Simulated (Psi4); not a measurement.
# AlH3 (SMILES [AlH3]) at PBE0/def2-TZVP

Aim: the vertical electron affinity of AlH3 at PBE0/def2-TZVP, from 2 runs. The job is set up through a Python script.

The calculation is run with Psi4 1.11.

4 further runs of the same task are left out: 4 set aside as unsound or not needed. Runs told in other sessions of the task aren't counted.

**1. The structure to begin with**

AlH3: 4 atoms, total charge 0, spin state singlet. As SMILES, `[AlH3]`. The shape is that of a PBE0-D4/def2-TZVP optimisation.

Bond lengths: Al1–H2 1.586 Å, Al1–H3 1.586 Å, Al1–H4 1.586 Å. Angles: H2–Al1–H3 120.0°, H2–Al1–H4 120.0°, H3–Al1–H4 120.0°.

**2. A single-point energy at PBE0/def2-TZVP**

alh3.py reads:

```python
import psi4

psi4.set_memory(1600000000)
psi4.set_num_threads(1)
psi4.core.set_output_file('alh3.out', False)

mol = psi4.geometry("""
0 1
Al     0.013700    -0.014800    -0.005100
H      0.633200     0.670900     1.283600
H     -1.340800    -0.832000     0.105100
H      0.749400     0.115700    -1.403900
units angstrom
symmetry c1
""")

psi4.set_options({
    'basis': 'def2-TZVP',
    'reference': 'rks',
    'puream': True,
    'scf_type': 'pk',
    'dft_radial_points': 250,
    'dft_spherical_points': 1202,
})

energy_value, wavefunction = psi4.energy('pbe0', molecule=mol, return_wfn=True)
print(f'total energy {energy_value:.8f} hartree = {energy_value * 27.211386:.5f} eV')
```

Launch:

```console
$ python alh3.py
```

alh3.out:

```text
[...]
  Running in c1 symmetry.
[...]
  Nuclear repulsion =   13.592190814956911
[...]
  Multiplicity = 1
[...]
  Nalpha       = 8
  Nbeta        = 8
[...]
    Number of basis functions: 55
[...]
   @RKS iter   1:  -244.05707386211211   -4.23379e-01   4.12498e-03 ADIIS/DIIS
[...]
   @RKS iter   5:  -244.07871400522052   -1.29878e-07   9.77542e-07 DIIS
[...]
    Orbital Energies [Eh]
    ---------------------
    Doubly Occupied:
       1A    -56.148397     2A     -4.181029     3A     -2.716569
       4A     -2.707202     5A     -2.707202     6A     -0.433463
       7A     -0.315183     8A     -0.315172
[...]
  @RKS Final Energy:  -244.07871400522052
   => Energetics <=
    Nuclear Repulsion Energy =             13.5921908149569113
    One-Electron Energy =                -365.7851004736127720
    Two-Electron Energy =                 122.9321196262408620
    DFT Exchange-Correlation Energy =     -14.8179239728054846
    Empirical Dispersion Energy =           0.0000000000000000
    VV10 Nonlocal Energy =                  0.0000000000000000
    Total Energy =                       -244.0787140052204904
[...]
 Multipole Moments:
 ------------------------------------------------------------------------------------
     Multipole            Electronic (a.u.)      Nuclear  (a.u.)        Total (a.u.)
 ------------------------------------------------------------------------------------
 L = 1.  Multiply by 2.5417464519 to convert [e a0] to [Debye]
 Dipole X            :         -0.0010433            0.0006119           -0.0004314
 Dipole Y            :          0.0014744           -0.0008742            0.0006002
 Dipole Z            :         -0.0001318            0.0000874           -0.0000444
 Magnitude           :                                                    0.0007405
[...]
```

On the terminal:

```text
total energy -244.07871401 hartree = -6641.72010 eV
```

It took 16 s on 1 thread of AMD EPYC 7B13 (Zen 3), shared host; peak memory 1.2 GiB.

**3. The doublet anion**

run.py reads:

```python
import psi4

psi4.set_memory('1600 MB')
psi4.set_num_threads(1)
psi4.set_output_file('psi4.out', False)

geom = psi4.geometry("""
-1 2
Al     0.013700    -0.014800    -0.005100
H      0.633200     0.670900     1.283600
H     -1.340800    -0.832000     0.105100
H      0.749400     0.115700    -1.403900
symmetry c1
""")

options = {'basis': 'def2-TZVP', 'reference': 'uks', 'puream': True, 'scf_type': 'pk', 'dft_radial_points': 250, 'dft_spherical_points': 1202, 'maxiter': 100}
psi4.set_options(options)

energy_value, wavefunction = psi4.energy('pbe0', return_wfn=True)
print('E =', round(energy_value, 9))
```

Launch:

```console
$ python run.py
```

psi4.out:

```text
[...]
  Running in c1 symmetry.
[...]
  Nuclear repulsion =   13.592190814956911
[...]
  Multiplicity = 2
[...]
  Nalpha       = 9
  Nbeta        = 8
[...]
    Number of basis functions: 55
[...]
   @UKS iter   1:  -244.00388752000023   -3.70192e-01   5.88635e-03 DIIS/ADIIS
[...]
   @UKS iter   7:  -244.08315758013288   -3.32536e-08   4.54956e-07 DIIS
[...]
   @S^2 Observed:                7.555950743E-01
[...]
    Orbital Energies [Eh]
    ---------------------
    Alpha Occupied:
       1A    -55.895841     2A     -3.930142     3A     -2.464042
       4A     -2.458019     5A     -2.458019     6A     -0.217826
       7A     -0.100609     8A     -0.100600     9A      0.061933
    Alpha Virtual:
      10A      0.220091    11A      0.229472    12A      0.229478
      13A      0.305358    14A      0.336051    15A      0.336053
      16A      0.361251    17A      0.361256    18A      0.401792
      19A      0.451854    20A      0.482298    21A      0.482309
      22A      0.574172    23A      0.678652    24A      0.678661
      25A      0.884087    26A      0.919252    27A      0.923603
[...]
  @UKS Final Energy:  -244.08315758013288
   => Energetics <=
    Nuclear Repulsion Energy =             13.5921908149569113
    One-Electron Energy =                -369.5924925637157230
    Two-Electron Energy =                 126.8672941069805518
    DFT Exchange-Correlation Energy =     -14.9501499383546044
    Empirical Dispersion Energy =           0.0000000000000000
    VV10 Nonlocal Energy =                  0.0000000000000000
    Total Energy =                       -244.0831575801328768
  UHF NO Occupations:
  HONO-2 :    7  A 1.9997029
  HONO-1 :    8  A 1.9977946
[...]
 Multipole Moments:
 ------------------------------------------------------------------------------------
     Multipole            Electronic (a.u.)      Nuclear  (a.u.)        Total (a.u.)
 ------------------------------------------------------------------------------------
 L = 1.  Multiply by 2.5417464519 to convert [e a0] to [Debye]
 Dipole X            :         -0.0004161            0.0006119            0.0001958
 Dipole Y            :          0.0004496           -0.0008742           -0.0004246
 Dipole Z            :          0.0001106            0.0000874            0.0001981
 Magnitude           :                                                    0.0005078
[...]
```

The script printed:

```text
E = -244.08315758
```

Wall time 29 s (1 thread of AMD EPYC 7B13 (Zen 3), shared host); peak memory 1.2 GiB.

**4. Summary of results**

At PBE0/def2-TZVP:

| quantity | value |
| --- | --- |
| singlet AlH3: total energy | -244.07871 Eh |
| singlet AlH3: dipole moment | 0.00 D |
| singlet AlH3: HOMO energy | -8.58 eV |
| singlet AlH3: LUMO energy | -1.75 eV |
| singlet AlH3: HOMO–LUMO gap | 6.83 eV |
| doublet anion: total energy | -244.08316 Eh |
| doublet anion: HOMO energy (highest over α and β) | 1.69 eV |
| doublet anion: LUMO energy (lowest over α and β) | 4.32 eV |
| doublet anion: ⟨S²⟩ | 0.756 |
| vertical electron affinity (to the doublet anion) | 0.121 eV |

In words: At fixed nuclei the extra electron is bound by 0.12 eV (11.7 kJ/mol). The basis has no diffuse functions, so the error can be as large as this value. The HOMO (doublet anion) lies at positive energy, 1.69 eV, from the functional's self-interaction, a short basis or an electron that isn't bound; only total energies against the neutral tell.
